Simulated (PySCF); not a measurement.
Isomers of C4H7O (doublet state), one GFN2-xTB conformer each. Single-point energies are computed at B3LYP/pcH-1 (PySCF, gas phase, no added dispersion term), electronic only. GFN2-xTB treats the open shell by occupation alone, and not every SCF solution was tested for stability.

Problem. Rank them by B3LYP/pcH-1 energy, lowest first (kcal/mol).
A. `[H]/[C:1]=[C:2](/[CH3:3])[O:4][CH3:5]` (doublet state) with C1–C2–O4–C5 -162°
B. `[CH2:1]=[C:2][CH2:3][O:4][CH3:5]` (doublet state) with C1–C2–C3–O4 153°, C2–C3–O4–C5 61°
C. `[CH2:1]=[CH:2][CH2:3][CH:4][OH:5]` (doublet state) with C1–C2–C3–C4 -100°, C2–C3–C4–O5 73°, C3–C4–O5–H 15°
D. `[CH2:1][O:2][C:3](=[CH2:4])[CH3:5]` (doublet state) with H–C1–O2–C3 -178° and -6°, C1–O2–C3–C4 -1°
E. `[CH2:1]/[CH:2]=[CH:3]\[CH2:4][OH:5]` (doublet state) with H–C1–C2–C3 180° and 0°, C2–C3–C4–O5 -178°, C3–C4–O5–H 53°

Solution. E (0.0), C (9.4), D (11.5), B (32.5), A (32.8).

As drawn, the lowest has an O–H bond, which the highest lacks. Neighbours under 5.0 kcal/mol apart (C=CC[CH]O and [CH2]OC(=C)C; C=[C]COC and [H]/[C]=C(/C)OC) can change places with a better method, another conformer or zero-point energy. GFN2-xTB itself gives, in the same order: 0.0, 8.3, 2.7, 25.9, 24.4. Both levels put the same isomer lowest; measured from each level's own lowest isomer, the values differ by up to 8.8 kcal/mol ([CH2]OC(=C)C: 2.7 against 11.5).

Time and hardware: 5 timed runs behind this (inputs of 12 atoms) took 21 to 29 s of wall time each (median 25 s), on one thread of AMD EPYC 7R43 or Arm Neoverse V1. The hosts were shared, so the times are rough.
